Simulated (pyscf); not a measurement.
Four-centre exchange: `[OH][PH2]` + `[OH2]` -> `[OH][PH][OH]` + `[H][H]`

Gas phase, singlet surface, charge 0. Bonds broken: P1–H3, O6–H7. Bonds formed: P1–O6, H3–H7. Structures and frequencies: ωB97X-D3(BJ)/def2-SVP in PySCF.

Transition state (Å):

```xyz
8

P     -1.4457    -0.4104    -0.1951
O     -1.0315    -0.0524     1.3573
H      0.3300    -0.9892    -0.3709
H     -2.3113     0.7536    -0.2152
H     -0.3166    -0.6522     1.6203
O     -0.3699     0.7342    -1.3968
H      0.3420    -0.0351    -1.1655
H     -0.6654     0.7014    -2.3231
```

One imaginary mode, 996i cm⁻¹; descent along it reached the two sides named.

```tsv
bond	change	reactant side (Å)	saddle	product side
P1–H3	breaks	1.427	1.876	4.1
O6–H7	breaks	0.965	1.073	2.7
P1–O6	forms	2.8	1.978	1.662
H3–H7	forms	2.8	1.242	0.761
```

Electronic energies relative to the separated reactants (kcal/mol):

| level | barrier | reaction energy | reverse barrier |
|---|---|---|---|
| ωB97X-D3(BJ)/def2-TZVP | 58.4 | -5.5 | 63.9 |
| PBE/def2-TZVP | 47.9 | -5.7 | 53.7 |
| r²SCAN/def2-TZVP | 51.7 | -6.9 | 58.6 |
| B3LYP-D3(BJ)/def2-TZVP | 55.2 | -5.5 | 60.8 |
| PBE0-D3(BJ)/def2-TZVP | 53.7 | -4.3 | 58.1 |
| M06-2X/def2-TZVP | 58.0 | -6.7 | 64.6 |
| ωB97M-D3(BJ)/def2-TZVP | 56.6 | -5.0 | 61.6 |
| HF/def2-TZVP | 79.8 | -1.3 | 81.1 |

With ωB97M-D3(BJ)/def2-TZVP energies and thermal terms (ideal gas, 1 atm, RRHO with modes under 100 cm⁻¹ raised to 100, one conformer, R ln 2 for chiral ones without a mode under 150 cm⁻¹), in kcal/mol:

```tsv
T (K)	ΔH‡	ΔG‡	ΔH	ΔG
298	54.4	64.8	-7.5	-5.3
600	54.5	75.4	-6.6	-3.3
900	55.2	85.8	-5.7	-1.9
1200	56.1	95.9	-5.0	-0.8
```

The same reactants have a lower saddle for swapping hydrogens between the two oxygens, which only gives HO–PH₂ + H₂O back (barrier +37.9 kcal/mol at ωB97M-D3(BJ)/def2-TZVP, against +56.6 kcal/mol here). One saddle was located; it need not be the lowest between these sides.
